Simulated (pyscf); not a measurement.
`[GeH2]=[AsH]` + `[H][H]` → `[AsH3]` + `[GeH2]` [singlet], a concerted two-bond exchange (singlet surface; As–Ge, H–H broken, As–H, As–H formed). PySCF, gas phase, ωB97X-D3(BJ)/def2-SVP geometries. Energies in kJ/mol from the separated reactants.

Small-basis levels: PySCF, no dispersion term, spherical d functions. 

Task: Quick BP86/6-31G*+LANL2DZ single points give ΔE‡ = 190.9 kJ/mol and ΔE = +82.0 kJ/mol. What does ωB97M-D3(BJ)/def2-TZVP give, and how far is the quick result from it?

Result: ωB97M-D3(BJ)/def2-TZVP gives ΔE‡ = 153.6 kJ/mol and ΔE = +57.6 kJ/mol. BP86/6-31G*+LANL2DZ lies 37.3 kJ/mol over it in the barrier and 24.4 kJ/mol over it in the reaction energy, so on this step it does not hold to within 12.6 kJ/mol. ωB97M-D3(BJ)/def2-TZVP has limits of its own. On the product side the descent ends in an adduct with a As–Ge contact, 36.3 kJ/mol under the separated species and 114.4 kJ/mol under the saddle at ωB97X-D3(BJ)/def2-TZVP. What is counted as broken (As–Ge) persists as a longer contact in the product adduct; parting that adduct is a step of its own. At ωB97X-D3(BJ)/def2-TZVP the barrier from the zero used here is 166.8 kJ/mol. This is the saddle that the search found; another between the same sides may lie lower. In the def2 sets elements up to Kr have no core potential.
